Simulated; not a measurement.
**Cost against result**

The pair of H2O (SMILES O, atoms 1–3) and OCS (SMILES O=C=S, atoms 4–6), both closed shells, in one local arrangement (a lower one may exist), relaxed at PBE0-D4/def2-TZVP:

| atom | x (Å) | y (Å) | z (Å) |
| --- | --- | --- | --- |
| O1 | -0.0870 | -0.2606 | -1.5141 |
| H2 | -0.5544 | 0.0201 | -2.3034 |
| H3 | 0.4665 | 0.4843 | -1.2675 |
| O4 | 0.7956 | 0.8286 | 1.1597 |
| C5 | 0.1333 | 0.0108 | 1.6347 |
| S6 | -0.7540 | -1.0834 | 2.2908 |

Interaction energies are counterpoise-corrected; the time is that of the whole pair.

Computed with an electronic-structure code (basis: as named in each row); correlated methods freeze the cores. B3LYP uses VWN-RPA correlation. Extrapolation: Hartree–Fock as exp(−7.88 √X), correlation as X^−2.97.

Times are rough, for one single point on 4 threads of a shared host (Arm Neoverse V2).

The estimate by CCSD(T) at an estimated basis limit (MP2 extrapolated from triple and quadruple zeta, plus CCSD(T) − MP2 in triple zeta) is -0.079 eV.

```json
{"method": "HF", "basis": "STO-3G", "time (s)": "under 1", "interaction energy (eV)": "-0.022", "method less estimate": "0.057"}
{"method": "PBE-D4", "basis": "STO-3G", "time (s)": "under 1", "interaction energy (eV)": "-0.060", "method less estimate": "0.019"}
{"method": "SPW92", "basis": "def2-SVP", "time (s)": "under 1", "interaction energy (eV)": "-0.108", "method less estimate": "-0.029"}
{"method": "B3LYP-D4", "basis": "6-31G", "time (s)": "under 1", "interaction energy (eV)": "-0.115", "method less estimate": "-0.036"}
{"method": "PBE-D4", "basis": "def2-SVP", "time (s)": "under 1", "interaction energy (eV)": "-0.075", "method less estimate": "0.004"}
{"method": "PBE0-D4", "basis": "def2-SVP", "time (s)": "under 1", "interaction energy (eV)": "-0.078", "method less estimate": "0.001"}
{"method": "CCSD(T)", "basis": "def2-SVP", "time (s)": "under 1", "interaction energy (eV)": "-0.045", "method less estimate": "0.034"}
{"method": "PBE-D4", "basis": "def2-TZVPPD", "time (s)": "under 1", "interaction energy (eV)": "-0.077", "method less estimate": "0.002"}
{"method": "revPBE-D4", "basis": "def2-TZVPPD", "time (s)": "under 1", "interaction energy (eV)": "-0.067", "method less estimate": "0.012"}
{"method": "BLYP-D4", "basis": "def2-TZVPPD", "time (s)": "1", "interaction energy (eV)": "-0.072", "method less estimate": "0.007"}
{"method": "PBE0-D4", "basis": "def2-TZVPPD", "time (s)": "1", "interaction energy (eV)": "-0.077", "method less estimate": "0.003"}
{"method": "HSE06-D4", "basis": "def2-TZVPPD", "time (s)": "1", "interaction energy (eV)": "-0.076", "method less estimate": "0.003"}
{"method": "B3LYP-D4", "basis": "def2-TZVPPD", "time (s)": "1", "interaction energy (eV)": "-0.080", "method less estimate": "-0.001"}
{"method": "wB97M-V", "basis": "def2-SVP", "time (s)": "2", "interaction energy (eV)": "-0.079", "method less estimate": "0.000"}
{"method": "r2SCAN-D4", "basis": "def2-TZVPPD", "time (s)": "2", "interaction energy (eV)": "-0.083", "method less estimate": "-0.004"}
{"method": "B2PLYP", "basis": "def2-TZVPPD", "time (s)": "2", "interaction energy (eV)": "-0.051", "method less estimate": "0.028"}
{"method": "wB97X-V", "basis": "def2-TZVPPD", "time (s)": "3", "interaction energy (eV)": "-0.078", "method less estimate": "0.001"}
{"method": "B97M-V", "basis": "def2-TZVPPD", "time (s)": "3", "interaction energy (eV)": "-0.076", "method less estimate": "0.003"}
{"method": "wB97M-V", "basis": "def2-TZVPPD", "time (s)": "4", "interaction energy (eV)": "-0.078", "method less estimate": "0.001"}
{"method": "MP2", "basis": "def2-QZVPPD", "time (s)": "5", "interaction energy (eV)": "-0.073", "method less estimate": "0.006"}
{"method": "CCSD(T)", "basis": "def2-TZVPPD", "time (s)": "27", "interaction energy (eV)": "-0.070", "method less estimate": "0.009"}
```

No T1 diagnostic of these runs exceeds 0.021.
